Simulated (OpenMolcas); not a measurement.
# AlH2O (SMILES [O][AlH2]), step by step

Aim: a single-point energy (ROHF/ANO-R0), then a single-point energy (CASSCF(3,3)/ANO-R1), then an energy scan (CASPT2(3,3)/ANO-R1), then the energy along one coordinate (SC-NEVPT2(3,3)/ANO-R1), then an energy scan (MC-PDFT[tPBE](3,3)/ANO-R1) of AlH2O. 

Program for the calculation: OpenMolcas 26.06.

### 1 The molecule

AlH2O: 4 atoms, total charge 0, spin state doublet. As SMILES, `[O][AlH2]`. The shape is that of a PBE0-D4/def2-TZVP optimisation.

Bond lengths: O1–Al2 1.727 Å, Al2–H3 1.578 Å, Al2–H4 1.578 Å. Angles: O1–Al2–H3 115.8°, O1–Al2–H4 115.8°, H3–Al2–H4 128.3°.

### 2 A single-point energy at ROHF/ANO-R0 (sfX2C) (run 1)

Input file mol.xyz:

```xyz
4

O      0.062600    -0.856300     1.401400
Al     0.011300     0.029900    -0.080400
H     -1.149600    -0.360800    -1.076000
H      1.131100     1.126800    -0.265300
```

Input file step1.inp:

```
* AlH2O Hartree-Fock

&gateway
  coord=mol.xyz
  basis=ANO-R0
  group=NoSym

&seward

&scf
  uhf
  spin=2
  prorbitals=0

&rasscf
  fileorb=$Project.UnaOrb
  spin=2
  nactel=1 0 0
  inactive=11
  ras2=1
  outorbitals=Canonical
  orblisting=Nothing
```

The run is started by

```
export MOLCAS_MEM=1860
pymolcas step1.inp > step1.log
```

Standard output, cut to the lines that bear on the results:

```text
--- Start Module: gateway ---
[...]
--- Stop Module: gateway /rc=_RC_ALL_IS_WELL_ ---
[...]
      Basis functions           16
[...]
--- Start Module: scf ---
[...]
       Convergence after  20 Iterations
[...]
::    Total SCF energy                               -318.0905645647
[...]
      Total spin, S                                     0.5815260811
[...]
--- Stop Module: scf /rc=_RC_ALL_IS_WELL_ ---
[...]
--- Start Module: rasscf ---
[...]
      Number of active orbitals                  1
[...]
      Spin quantum number                      0.5
[...]
      Active orbitals                            1
[...]
      Number of CSFs                             1
[...]
      Number of root(s) required                 1
[...]
      Convergence after 11 iterations
[...]
      printout of CI-coefficients larger than  0.05 for root  1
      energy=    -318.086224
      conf/sym  1     Coeff  Weight
             1  u   1.00000 1.00000
      Natural orbitals and occupation numbers for root  1
      sym 1:   1.000000
      ************************************************************************************************************************
      *                                                    Final results                                                     *
[...]
::    RASSCF root number  1 Total energy:   -318.08622403
[...]
      Total electronic charge=   23.000000
      Total            charge=   -0.000000
[...]
      Dipole Moment (debye):
      Origin of the operator (angstrom)=    0.0286   -0.2693    0.4199
                   X=  5.3281E-02               Y= -9.1332E-01               Z=  1.5263E+00           Total=  1.7795E+00
      Quadrupole Moment (debye*angstrom):
[...]
--- Stop Module: rasscf /rc=_RC_ALL_IS_WELL_ ---
[...]
```

Run time: 6.6 s. Hardware: 1 thread of AMD EPYC 7R43 (Zen 3), shared host; peak memory 0.37 GiB.

### 3 The energy at CASSCF(3,3)/ANO-R1 (sfX2C) (run 2)

mol.xyz is that of step 2.

Input file step2.input:

```
* AlH2O CASSCF
>>> EXPORT MOLCAS_PRINT=2

&GATEWAY
 COORD
 mol.xyz
 BASIS
 ANO-R0
 GROUP
 NoSym

&SEWARD

&RASSCF
 FILEORB
 $CurrDir/step1.RasOrb
 ALTER
 1
 1 13 14
 SPIN
 2
 NACTEL
 3 0 0
 INACTIVE
 10
 RAS2
 3
 ORBLISTING
 Nothing
>>> COPY $Project.RunFile RUNFIL1
>>> COPY $Project.RasOrb INPORB

&GATEWAY
 COORD
 mol.xyz
 BASIS
 ANO-R1
 GROUP
 NoSym

&SEWARD
>>> COPY $Project.RunFile RUNFIL2

&EXPBAS

&RASSCF
 FILEORB
 $Project.ExpOrb
 SPIN
 2
 NACTEL
 3 0 0
 INACTIVE
 10
 RAS2
 3
 ORBLISTING
 Nothing
```

The run is started by

```
export MOLCAS_MEM=1860
pymolcas step2.input > step2.log
```

Standard output, cut to the lines that bear on the results:

```text
--- Start Module: gateway ---
[...]
      Basis functions           16
[...]
      Number of active orbitals                  3
[...]
      Spin quantum number                      0.5
[...]
      Active orbitals                            3
[...]
      Number of CSFs                             8
[...]
      Number of root(s) required                 1
[...]
      Convergence after 26 iterations
[...]
      printout of CI-coefficients larger than  0.05 for root  1
      energy=    -318.092935
      conf/sym  111     Coeff  Weight
             1  2u0   0.99569 0.99140
             8  0u2   0.08630 0.00745
      Natural orbitals and occupation numbers for root  1
      sym 1:   1.983468   1.000188   0.016344
      ************************************************************************************************************************
      *                                                    Final results                                                     *
[...]
::    RASSCF root number  1 Total energy:   -318.09293466
[...]
      Basis functions           42
[...]
      Convergence after 20 iterations
[...]
::    RASSCF root number  1 Total energy:   -318.41518676
[...]
      Total electronic charge=   23.000000
      Total            charge=   -0.000000
[...]
```

Run time: 12 s. Hardware: 1 thread of AMD EPYC 7R43 (Zen 3), shared host; peak memory 0.38 GiB.

[end of part 1 of 4]
